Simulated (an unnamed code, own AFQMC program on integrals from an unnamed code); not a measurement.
**Where AFQMC and coupled cluster stand for VCN$_{2}$H$_{6}$, quartet**

```xyz
10

C    -2.0386    0.2995   -0.3647
V    -0.1186    0.8452    0.1224
N     0.5306    1.1331    1.8042
N     0.9745    1.0349   -1.3445
H    -2.0894   -0.6780   -0.8747
H    -2.5506    1.0462   -0.9959
H    -2.5828    0.2213    0.5966
H     0.9093    1.2967    2.7374
H     1.0865    1.8878   -1.8901
H     1.5122    0.2869   -1.7792
```

Basis def2-SVP. Noble-gas cores (and the filled d shells of Ga–Kr and In–Xe) are frozen. Integrals, coupled cluster, full CI and functionals: unnamed code; the random walks run on the same integrals in our own AFQMC program. ph-AFQMC/CISD is guided by a CISD state made of CCSD amplitudes; releasing the constraint for a short imaginary time cuts its bias at the price of noise, slowly where states lie close. ± is one standard error of the sampling. The metal's outer-core s and p shells are frozen, which shifts wave-function levels against functionals.

Determinant: UHF, the one that the program's search chose, which needn't be the lowest solution. The geometry is a PBE0/def2-SVP stationary point of this or a neighbouring charge and spin state.

No full CI on the walks' own integrals is used here. The released AFQMC energy serves as the reference, which it does only where one determinant dominates, the energy is flat over the last release times and near the phaseless one (40 meV or 2 meV an electron, half that with transition metals). On small molecules, where full CI could be run and the noise was under 10 meV, such values lay within 10 meV of it in 19 cases of 20, a flattering rate, since the rule was set on those same cases; what remains of the bias isn't in the error bar.

Cautions: no relativity below Rb; outer-core shells of the metal frozen; higher spins were not checked; the released value is read at 0.80 1/Eh with a noise of 25 meV, more than in the cases checked, later times being too noisy (meV from the phaseless value at times in 1/Eh: -22 ± 17 at 0.24, -17 ± 19 at 0.48, -18 ± 25 at 0.80, -24 ± 46 at 1.20); released reference can be 30 meV off for metals.

- T1 diagnostic: 0.0356
- weight of the determinant in the CISD state: 0.753
- ⟨S²⟩ of the determinant: 3.780
- size of the correlated space: 25 electrons in 91 orbitals

```
  level  correlation energy (eV)
    MP2                 -15.1889
   CCSD                 -16.6850
CCSD(T)                 -17.3673
```

Question: Estimate where phaseless AFQMC with a CISD trial lies against CCSD(T) on the same integrals.

Answer: 4.77 ± 0.56 mEh below CCSD(T).

Reference: AFQMC with the constraint released, correlation energy -17.515 ± 0.025 eV.

| level | E − E(reference) (mEh) | share of correlation (%) |
| --- | --- | --- |
| CCSD(T) | 5.44 ± 0.93 | 99.15 |
| ph-AFQMC/HF | -10.60 ± 1.93 | 101.65 |
| ph-AFQMC/CISD | 0.67 ± 1.08 | 99.90 |

Released energies are given only where the last usable release times agree within the noise; a slower fall can still hide under it.

Wall time with 10 atoms in the input: CCSD(T)/def2-SVP in the unnamed code, 21 s on one NVIDIA H100 GPU, with one thread of AMD EPYC 7R13 (Zen 3). The hosts and some GPUs were shared with other jobs. The unnamed code was a development build.
